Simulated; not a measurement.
HB–N–Si, doublet: the ladder up to UCCSDT(Q)

Geometry: displaced at random from a stationary point.

```tsv
atom	x (Å)	y (Å)	z (Å)
B	0.0646	0.0237	0.7518
N	-0.1003	0.0321	-0.5028
Si	-0.0237	-0.0003	-2.1940
H	0.0594	-0.0556	1.9449
```

Basis cc-pVDZ. Only valence electrons are correlated (noble-gas cores frozen), which leaves 13 electrons in 44 orbitals. Prefix R: restricted or restricted open-shell reference; prefix U: unrestricted. Active spaces: frontier = (9e, 9o) about the gap.

Full CI isn't at hand for all of this; UCCSDT(Q) serves as the reference, and is uncertain by about the last step of the cluster series. The frozen core follows each run's orbitals, which can shift R against U totals by a few meV.

For open shells CISD is restricted-active-space CI with the open shells as a complete middle space.

* UHF ⟨S²⟩: 0.791
* T1 diagnostic (RCCSD): 0.0268
* largest doubles amplitude (RCCSD): 0.085
* T1 diagnostic (UCCSD): 0.0228

```csv
level,E − E(UCCSDT(Q)) (mEh),share of correlation (%),wall time
RHF,342.35,0.00,–
UHF,337.04,1.55,–
RMP2,40.98,88.03,–
UMP2,42.23,87.67,–
CISD,49.57,85.52,4.8 s
RCCSD,15.67,95.42,–
UCCSD,15.46,95.49,–
RCCSD(T),2.13,99.38,15 s
UCCSD(T),2.22,99.35,14 s
BCCD(T),2.12,99.38,10 s
RCCSDT,1.27,99.63,–
UCCSDT,1.25,99.63,–
RCCSDT(Q),0.15,99.96,2 min
CASSCF (frontier space),218.34,36.22,–
NEVPT2 (frontier space),58.58,82.89,10 s
MRCISD (frontier space),23.00,93.28,–
MRCISD+Q (frontier space),3.22,99.06,15 s
```

The correlation energy at UCCSDT(Q), counted from RHF, is -9.316 eV. That run took 1.7 min on 1 thread of Intel Xeon Platinum 8488C, shared host.

Times hold each run's SCF and search for its determinant on a shared host, so for small cases they say little of a method's own cost; they ran on 1 thread of Intel Xeon Platinum 8488C.
